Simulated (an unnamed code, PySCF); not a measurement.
Molecule: NO2, charge 0, multiplicity 2. It need not be the lowest isomer of its formula. 
Coordinates optimised at B3LYP-D3(BJ)/def2-TZVP (unnamed code):
SMILES: O=[N+][O-]
```xyz
3

N      0.0134    -0.0054    -0.3206
O      1.0522     0.2917     0.1797
O     -1.0640    -0.2870     0.1008
```
Charge 0, spin multiplicity 2.

Total electronic energies in hartree. Cores are frozen in the correlated levels unless marked. UHF or UKS for open shells. Spin-orbit coupling is left out. Non-relativistic. CBS(X,Y): correlation extrapolated as X^-3; Hartree-Fock from the larger set.

```csv
level,program,energy (Eh)
BLYP-D4/def2-TZVPD,unnamed code + dftd4,-205.16889
M06-L/def2-TZVPD,PySCF,-205.14854
B97M-V/def2-TZVPD,unnamed code,-205.11403
B3LYP/def2-TZVPD,unnamed code,-205.16858
PBE0/STO-3G,unnamed code,-202.07145
PBE0/def2-QZVPP,unnamed code,-204.96358
BHLYP-D3(BJ)/def2-TZVPD,unnamed code + dftd3,-205.04862
r2SCANh/def2-TZVPD,unnamed code,-205.05937
PW6B95-D4/def2-TZVPD,PySCF + dftd4,-205.39544
MN15/def2-TZVPD,PySCF,-204.95266
CAM-B3LYP/def2-TZVPD,unnamed code,-205.09892
MP2/cc-pVDZ,unnamed code,-204.58812
RI-MP2/cc-pVTZ,unnamed code,-204.77909
SCS-MP2/6-31G*,unnamed code,-204.53123
"CCSD(T)/CBS(cc-pVTZ,cc-pVQZ)",unnamed code,-204.8965
```

Totals of different functionals don't rank their quality; only differences between species are comparable.
